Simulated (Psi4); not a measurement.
Psi4 was given this input:
```
memory 2 GB

molecule {
-1 3
  C     0.00360706    0.07275878    0.35852744
  H     0.01413019   -0.02455558    1.49184561
  C     0.00197210    1.48905250   -0.21294948
  H    -0.87836911    2.02265113    0.26479170
  H     0.89409793    2.01789160    0.24792523
  C     1.24251803   -0.68650164   -0.13018073
  H     1.27251834   -0.67330054   -1.21910898
  H     2.14853428   -0.20354655    0.23586489
  H     1.24765967   -1.73021109    0.20964392
  C    -1.24843893   -0.67981278   -0.10647724
  H    -1.29908454   -0.66639513   -1.19463808
  H    -1.25271749   -1.72349693    0.23343705
  H    -2.14471882   -0.19201806    0.27671870
}

set basis 3-21g
set reference uhf

energy('mp2')
print_variables()
```

Problem. What does this run give for the number of basis functions, nuclear repulsion energy, total energy?

Solution. 
```json
{
 "number_of_basis_functions": "54",
 "nuclear_repulsion_energy": "126.1859 Eh",
 "total_energy": "-155.9152 Eh"
}
```

A gas-phase anion may not be bound at this level; its values then depend on the basis.

The input sets a triplet, which is an excited state of the isobutyl anion: in this basis its lowest state is a closed-shell singlet. The SCF solution isn't shown to be the lowest triplet either.
